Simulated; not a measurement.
Pulling on the P1–H2 bond in PH (multiplicity 3 held). Energies count from the point at 1.429 Å.


```tsv
level	energy at R = 5.714 Å (kcal/mol)	cost
U-HF/cc-pV(T+d)Z	51.80	-
RO-PBE/cc-pV(T+d)Z	116.77	-
U-PBE/cc-pV(T+d)Z	74.86	×1
RO-r2SCAN/cc-pV(T+d)Z	125.50	-
U-r2SCAN/cc-pV(T+d)Z	75.31	×2
RO-B3LYP/cc-pV(T+d)Z	128.66	-
U-B3LYP/cc-pV(T+d)Z	77.03	×0.2
RO-wB97X-V/cc-pV(T+d)Z	167.13	-
U-wB97X-V/cc-pV(T+d)Z	76.77	×4
RO-MP2/cc-pV(T+d)Z	85.17	-
U-MP2/cc-pV(T+d)Z	66.10	-
RO-SCS-MP2/cc-pV(T+d)Z	65.98	-
U-SCS-MP2/cc-pV(T+d)Z	69.32	-
U-CCSD/cc-pV(T+d)Z	70.05	-
U-CCSD(T)/cc-pV(T+d)Z	70.48	×0.6
CASSCF(6,5)/cc-pV(T+d)Z	60.16	-
SC-NEVPT2 on CASSCF(6,5)/cc-pV(T+d)Z	67.02	-
FIC-NEVPT4(SD) on CASSCF(6,5)/cc-pV(T+d)Z	69.60	-
FIC-MRCISD on CASSCF(6,5)/cc-pV(T+d)Z	69.79	-
FIC-MRCISD+Q on CASSCF(6,5)/cc-pV(T+d)Z	70.38	-
```

The rows run from 51.80 (U-HF/cc-pV(T+d)Z) to 167.13 kcal/mol (RO-wB97X-V/cc-pV(T+d)Z). In cc-pV(T+d)Z the value moves U-HF 51.80, U-MP2 66.10, U-CCSD 70.05, U-CCSD(T) 70.48, a shift of 18.68 from U-HF to U-CCSD(T). The 4 U-functionals in cc-pV(T+d)Z without D3 or D4 span 2.17, from U-PBE to U-B3LYP.

R- and RO- levels are restricted; in cc, def2 and unpolarised 6-31G sets they are followed outwards from rest. U- levels take the lowest unrestricted solution at each point, which mixes spins at long bonds. Active spaces are followed from rest. Levels need not reach the same state.

Correlated levels freeze the cores.

Doubts at one or more of the structures used: a spin-contaminated determinant (U-HF/cc-pV(T+d)Z, U-PBE/cc-pV(T+d)Z, U-r2SCAN/cc-pV(T+d)Z, U-B3LYP/cc-pV(T+d)Z, U-wB97X-V/cc-pV(T+d)Z, U-MP2/cc-pV(T+d)Z, U-SCS-MP2/cc-pV(T+d)Z, U-CCSD/cc-pV(T+d)Z, U-CCSD(T)/cc-pV(T+d)Z); a restricted determinant that unrestricted orbitals would lower (RO-PBE/cc-pV(T+d)Z, RO-r2SCAN/cc-pV(T+d)Z, RO-B3LYP/cc-pV(T+d)Z, RO-wB97X-V/cc-pV(T+d)Z, RO-MP2/cc-pV(T+d)Z, RO-SCS-MP2/cc-pV(T+d)Z).

Codes used: the program. Each number belongs to the level named beside it.

Costs are rough ratios of core time to U-PBE/cc-pV(T+d)Z (about 4 s over the structures, on one shared machine); a dash marks a level with no comparable run of its own.
